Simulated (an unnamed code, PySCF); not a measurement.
Pair of molecules: C2H2 (SMILES C#C) (first 4 atoms) with C2H2 (SMILES C#C); geometry from B3LYP-D3(BJ)/def2-TZVP, rigid monomers moved along the line of their centres of mass till H4···C6 is 2.45 Å.
(charge 0, multiplicity 1):
```xyz
8

C      0.02740    -0.06385    -1.16162
C     -0.01756     0.00860     0.03286
H      0.06688    -0.12775    -2.22157
H     -0.05589     0.07137     1.09554
C     -0.35697     0.50604     3.53366
C      0.34703    -0.45855     3.44942
H     -0.98152     1.36273     3.61234
H      0.97167    -1.31555     3.37440
```

Interaction energies are E(AB) − E(A) − E(B) at the monomers' geometry in the complex; basis-set methods are counterpoise corrected.

Cores are frozen in the correlated methods. CBS: X⁻³ extrapolation of the correlation energy, Hartree–Fock from the larger set.

Programs: unnamed code (Gaussian orbitals); PySCF for the dispersion terms. Each number belongs to the level named beside it.

PBE/def2-TZVPPD gives -2.8 kJ/mol for the interaction energy.

Q: Where do these levels fall relative to PBE: PBE-D3(BJ)/def2-TZVPPD, r2SCAN/def2-TZVPPD, PBE0/def2-TZVPPD, wB97M-V/def2-TZVPPD, MP2/CBS(aug-cc-pVDZ, aug-cc-pVTZ), MP2/CBS(aug-cc-pVDZ, aug-cc-pVTZ) + ΔCCSD(T)/aug-cc-pVDZ.

A: Interaction energy at each level minus that of PBE: PBE-D3(BJ)/def2-TZVPPD -3.3; r2SCAN/def2-TZVPPD -0.4; PBE0/def2-TZVPPD -0.1; wB97M-V/def2-TZVPPD -1.4; MP2/CBS(aug-cc-pVDZ, aug-cc-pVTZ) -2.5; MP2/CBS(aug-cc-pVDZ, aug-cc-pVTZ) + ΔCCSD(T)/aug-cc-pVDZ -1.5 kJ/mol. 0 of 6 lie above PBE; the widest gap is to PBE-D3(BJ)/def2-TZVPPD.

The unnamed code is an electronic-structure program.
